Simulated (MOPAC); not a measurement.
# C3H7N (azetidine) at PM6

Aim: the vertical ionisation energy of C3H7N (azetidine) at PM6, from 2 runs. 

Program for the calculation: MOPAC 23.2.5.

2 further runs of the same task are left out: 2 set aside as unsound or not needed.

## (1) Starting point

The species is C3H7N (11 atoms), meant as a singlet with charge 0. SMILES: `C1CNC1`. The shape was relaxed beforehand at PM6.

Bond lengths: C1–C2 1.548 Å, C2–N3 1.515 Å, C1–C4 1.548 Å, N3–C4 1.515 Å, C1–H5 1.095 Å, C1–H6 1.094 Å, C2–H7 1.097 Å, C2–H8 1.103 Å, N3–H9 1.019 Å, C4–H10 1.097 Å, C4–H11 1.103 Å. Some angles: C1–C2–N3 90.8°, C2–C1–C4 88.0°, C2–N3–C4 90.4°, C1–C4–N3 90.8°, C1–C2–H7 115.3°, C1–C2–H8 115.0°, N3–C2–H7 116.2°, N3–C2–H8 110.2°, C2–C1–H5 114.8°, C2–C1–H6 115.2°.

## (2) Vibrational wavenumbers at PM6

The input, job.mop:

```
PM6 FORCE THERMO THREADS=1 AUX(PRECISION=6)
frequencies of C3H7N

C -0.659199 1 0.547438 1 -0.442891 1
C -0.637046 1 -0.412733 1 0.771755 1
N 0.771251 1 -0.851541 1 0.424728 1
C 0.793401 1 0.106844 1 -0.748848 1
H -1.390292 1 0.292711 1 -1.217690 1
H -0.783118 1 1.606329 1 -0.197654 1
H -0.768220 1 0.065462 1 1.750622 1
H -1.330268 1 -1.267426 1 0.702039 1
H 1.447096 1 -0.601633 1 1.145856 1
H 1.544690 1 0.905572 1 -0.708071 1
H 0.922088 1 -0.449347 1 -1.692242 1
```

Run with:

```sh
$ mopac job.mop
```

job.out (excerpt; [...] marks lines left out):

```text
MOPAC v23.2.5
PM6 CALCULATION RESULTS
[...]
           Empirical Formula: C3 H7 N  =    11 atoms
      MOLECULAR POINT GROUP   :   Cs
[...]
 DIPOLE           X         Y         Z       TOTAL
 POINT-CHG.    -0.792    -0.778     0.507     1.220
 HYBRID        -0.214    -0.231     1.008     1.056
 SUM           -1.006    -1.009     1.514     2.079
          GRADIENT NORM =   0.00898
[...]
          ZERO POINT ENERGY      57.712 KCAL/MOL
[...]
 FREQUENCY           193.61         N  3 -- C  4         +11.9% (244.8%)      0.0%
[...]
 FREQUENCY           715.16         C  1 -- N  3         +13.8% (106.5%)    100.0%
[...]
 FREQUENCY          2746.96         C  4 -- H 11         +24.8% ( 49.2%)     96.5%
[...]
 FREQUENCY          2749.47         C  4 -- H 11         +24.6% ( 49.2%)     96.3%
[...]
 FREQUENCY          2769.64         C  1 -- H  5         +49.0% ( 69.4%)     96.4%
[...]
 FREQUENCY          2803.11         N  3 -- H  9         +97.0% ( 99.4%)     99.6%
[...]
   TEMP. (K)   PARTITION FUNCTION   H.O.F.    ENTHALPY  HEAT CAPACITY ENTROPY
                                   KCAL/MOL   CAL/MOLE    CAL/K/MOL  CAL/K/MOL
 298.00  VIB.     0.1895D+01                   732.8616     7.7737     3.7293
         ROT.     0.3076D+05                   888.2803     2.9808    23.5167
         INT.     0.5829D+05                  1621.1419    10.7545    27.2460
         TRA.     0.4171D+27                  1480.4672     4.9680    38.0452
         TOT.                       12.982    3101.6091    15.7225    65.2911
 200.00  VIB.     0.1353D+01                   224.5436     3.0253     1.7238
         ROT.     0.1691D+05                   596.1613     2.9808    22.3280
[...]
           FORCE CONSTANT IN CARTESIAN COORDINATES (Millidynes/A)
    ATOM   CHEMICAL       X               Y               Z
   NUMBER   SYMBOL  FORCE CONSTANT  FORCE CONSTANT  FORCE CONSTANT
      1       C        7.016597        6.919336        6.600278
      2       C        7.105317        7.203413        6.547719
      3       N        7.108807        7.009420        4.763918
      4       C        7.109976        7.190216        6.556257
      5       H        1.322509        1.218737        2.940550
      6       H        1.335949        1.349396        2.791165
      7       H        1.326971        1.439837        2.699795
      8       H        1.309161        1.193753        2.970305
      9       H        1.534706        1.429471        2.919782
     10       H        1.332629        1.312974        2.821001
[...]
 * JOB ENDED NORMALLY *
[...]
```

It took 0.14 s on 1 thread of Arm Neoverse N1, shared host.

## (3) The doublet cation: the energy at PM6

The input, mol.mop:

```
CHARGE=1 1SCF UHF DISP PM6 THREADS=1 AUX(PRECISION=6)
job C3H7N

C -0.659199 1 0.547438 1 -0.442891 1
C -0.637046 1 -0.412733 1 0.771755 1
N 0.771251 1 -0.851541 1 0.424728 1
C 0.793401 1 0.106844 1 -0.748848 1
H -1.390292 1 0.292711 1 -1.217690 1
H -0.783118 1 1.606329 1 -0.197654 1
H -0.768220 1 0.065462 1 1.750622 1
H -1.330268 1 -1.267426 1 0.702039 1
H 1.447096 1 -0.601633 1 1.145856 1
H 1.544690 1 0.905572 1 -0.708071 1
H 0.922088 1 -0.449347 1 -1.692242 1
```

Run with:

```sh
$ mopac mol.mop
```

mol.out (excerpt; [...] marks lines left out):

```text
MOPAC v23.2.5
PM6 CALCULATION RESULTS
[...]
           Empirical Formula: C3 H7 N  =    11 atoms
      MOLECULAR POINT GROUP   :   Cs
[...]
     SCF FIELD WAS ACHIEVED
[...]
                              SUM =        213.83648 KCAL/MOL = FINAL HEAT OF FORMATION
          TOTAL ENERGY            =       -632.95917 EV
          ELECTRONIC ENERGY       =      -2326.12581 EV
          CORE-CORE REPULSION     =       1693.16665 EV
          COSMO AREA              =        100.40 SQUARE ANGSTROMS
          COSMO VOLUME            =         84.49 CUBIC ANGSTROMS
          IONIZATION POTENTIAL    =         17.370387 EV
          ALPHA SOMO LUMO (EV)    =        -17.370 -4.580
          BETA  SOMO LUMO (EV)    =        -17.787 -8.239
          NO. OF ALPHA ELECTRONS  =         12
          NO. OF BETA  ELECTRONS  =         11
          MOLECULAR WEIGHT        =         57.0950         POINT GROUP:  Cs
[...]
              NET ATOMIC CHARGES AND DIPOLE CONTRIBUTIONS
  ATOM NO.   TYPE          CHARGE      No. of ELECS.   s-Pop       p-Pop
    1          C          -0.251827        4.2518     1.10686     3.14496
    2          C          -0.221240        4.2212     1.13083     3.09041
    3          N           0.140946        4.8591     1.53110     3.32795
    4          C          -0.221256        4.2213     1.13083     3.09043
    5          H           0.199578        0.8004     0.80042
    6          H           0.201125        0.7989     0.79888
    7          H           0.217342        0.7827     0.78266
    8          H           0.226245        0.7738     0.77376
    9          H           0.265500        0.7345     0.73450
   10          H           0.217340        0.7827     0.78266
   11          H           0.226246        0.7738     0.77375
 DIPOLE           X         Y         Z       TOTAL
 POINT-CHG.     0.906     0.012     0.857     1.247
 HYBRID         0.474    -0.284     0.349     0.654
 SUM            1.380    -0.272     1.205     1.853
[...]
                    (S**2)  =    0.763018
[...]
 * JOB ENDED NORMALLY *
[...]
```

Wall time 0.04 s (1 thread of Arm Neoverse N1, shared host).

## (4) Results

Level: PM6.

```
                                          quantity           value
                     run 2, PM6: heat of formation   13.0 kcal/mol
            run 2, PM6: lowest harmonic wavenumber        194 cm⁻¹
           run 2, PM6: highest harmonic wavenumber       2803 cm⁻¹
                     run 2, PM6: zero-point energy    241.5 kJ/mol
                      doublet cation: total energy    -23.26082 Eh
        doublet cation: HOMO energy (over α and β)       -17.37 eV
        doublet cation: LUMO energy (over α and β)        -8.24 eV
                 doublet cation: heat of formation  213.8 kcal/mol
                              doublet cation: ⟨S²⟩           0.763
vertical ionisation energy (to the doublet cation)        8.710 eV
```

**Reading.** Removing an electron at fixed nuclei costs 8.71 eV (840 kJ/mol). All 27 modes (run 2, PM6) are real, so the shape is a minimum at this level.
